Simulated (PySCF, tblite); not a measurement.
Isomers of C4H5Cl. Method: GFN2-xTB as coded in tblite; computed harmonic values from a numerical Hessian at the method's own geometry, unscaled. Against measured fundamentals such values can be off by several per cent, at times by over 20. One conformer each.

Electronic energies: PBE0/pcSseg-1 single points on the GFN2-xTB geometries (PySCF, gas phase).

```tsv
SMILES	electronic energy, lowest = 0 (kJ/mol)
C=C=CCCl	0.0
ClC=C1CC1	4.9
C#CCCCl	14.3
```

Q: How do GFN2-xTB zero-point energies change the relative energies?

A: 
```json
{"SMILES": "C=C=CCCl", "ZPE (kJ/mol)": "191.9", "of it from modes above 1550 cm⁻¹": "103.3", "electronic (kJ/mol)": "0.0", "with ZPE, lowest = 0 (kJ/mol)": "0.0", "lowest mode (cm⁻¹)": "56", "rings": "0"}
{"SMILES": "ClC=C1CC1", "ZPE (kJ/mol)": "197.0", "of it from modes above 1550 cm⁻¹": "103.2", "electronic (kJ/mol)": "4.9", "with ZPE, lowest = 0 (kJ/mol)": "10.0", "lowest mode (cm⁻¹)": "153", "rings": "1"}
{"SMILES": "C#CCCCl", "ZPE (kJ/mol)": "194.1", "of it from modes above 1550 cm⁻¹": "105.3", "electronic (kJ/mol)": "14.3", "with ZPE, lowest = 0 (kJ/mol)": "16.6", "lowest mode (cm⁻¹)": "77", "rings": "0"}
```

The zero-point energies span 5.1 kJ/mol, from `C=C=CCCl` to `ClC=C1CC1`. The order is unchanged.

Q: And how do the electronic energies of GFN2-xTB itself compare?

A: `C=C=CCCl` 35.7; `ClC=C1CC1` 0.0; `C#CCCCl` 28.6 kJ/mol, lowest = 0. Against the energies above, taken from the same isomer `C=C=CCCl`, the largest difference is 40.6 kJ/mol.

Q: What do entropy and thermal enthalpy add at 298.15 K and 1 bar (rigid rotor, harmonic oscillator, one conformer each)?

A: 
| SMILES | point group | symmetry number | S (J/(mol K)) | H − H(0) (kJ/mol) | ZPE + H − H(0) − TS (kJ/mol) |
| --- | --- | --- | --- | --- | --- |
| C=C=CCCl | C1 | 1 | 327.5 | 18.24 | 112.5 |
| ClC=C1CC1 | Cs | 1 | 309.7 | 16.40 | 121.1 |
| C#CCCCl | Cs | 1 | 325.6 | 18.40 | 115.4 |

Wall time of the runs with 10 atoms in the input, where recorded: PBE0/pcSseg-1 NMR shielding in PySCF (3 runs), 6.2 to 9.9 s each. They ran on one thread of Arm Neoverse V1 or Arm Neoverse V2 (where recorded). The times give a sense of scale. Some hosts were shared with other jobs, which can slow a run.
